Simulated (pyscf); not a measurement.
CH₄ + H₂C=O → H₃C–O–CH₃, an addition across a multiple bond or ene-type step (singlet surface; C–H broken, C–O, C–H formed). Optimised with ωB97X-D3(BJ)/def2-SVP in PySCF. MP2 and CC: frozen core, UHF for open shells. ΔMP2 is the change of the MP2 total energy from the triple- to the quadruple-zeta basis. Energies in eV from the separated reactants.

AM1 to PM7: differences of heats of formation from MOPAC. These are enthalpies at 298 K, while the CCSD(T) and DFT values are electronic energies without zero-point or thermal parts, so the differences between them are not purely AM1's miss.

Problem. In single points AM1 puts the saddle at 4.51 eV and the reaction energy at -0.55 eV. Should these be trusted to within a few kcal/mol? Compare with CCSD(T)/def2-TZVPP + ΔMP2(QZVPP).

Solution. CCSD(T)/def2-TZVPP + ΔMP2(QZVPP) gives ΔE‡ = 3.90 eV and ΔE = -0.16 eV. AM1 lies 0.62 eV over it in the barrier and 0.39 eV under it in the reaction energy, so on this step it does not hold to within 0.13 eV. Zero-point energy would raise the CCSD(T) reaction energy, since two molecules become one, and so widen that gap. CCSD(T)/def2-TZVPP + ΔMP2(QZVPP) has limits of its own. On the product side the descent stops 0.11 eV over the lowest minimum found and 4.45 eV under the saddle at ωB97X-D3(BJ). Dimethyl ether has only one distinct conformer, so this end point is not a second minimum. At ωB97X-D3(BJ) the barrier from the zero used here is 4.32 eV. From the product side, CH₃• + H₃C–O• lies, by one bond made or cut, 0.58 eV under this saddle at ωB97M-D3(BJ). The same reactants have a lower exit, to H₃C–CH=O + H₂ (barrier +3.60 eV at ωB97M-D3(BJ), against +4.25 eV here). H₃C–O–CH₃ lies 0.49 eV over its isomer H₃C–CH₂–OH (electronic energy, ωB97M-D3(BJ)). This is the saddle that the search found; another between the same sides may lie lower. A restricted solution here is unstable towards spin polarisation, so biradical character is likely and single-reference numbers are less safe. The CCSD(T) − MP2 part came from the unnamed code, without density fitting, on the same reference. The largest closed-shell T1 diagnostic is 0.042, which may signal static correlation.
